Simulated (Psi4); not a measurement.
Input for Psi4:
```
memory 2 GB

molecule {
1 1
C     1.21686285    0.18064468   -0.01811021
C    -0.03073571    0.64943625   -0.01639561
H     1.55400853   -0.90155213    0.00604924
H     2.07987196    0.86156060   -0.04519938
C    -1.09237829   -0.45448601    0.02379043
H    -0.70655261   -1.50225173    0.04652436
H    -1.73516936   -0.33296119    0.90943146
H    -1.75465160   -0.37836511   -0.85251336
}

set {
  basis sto-3g
}

energy('b3lyp')
print_variables()
```

Problem. Estimate the number of basis functions that B3LYP/STO-3G in Psi4 returns for this input.

Solution. 20

Problem. What total energy does B3LYP/STO-3G give?

Solution. -115.4411 Eh

Problem. Estimate the nuclear repulsion energy that B3LYP/STO-3G returns for this input.

Solution. 63.7261 Eh
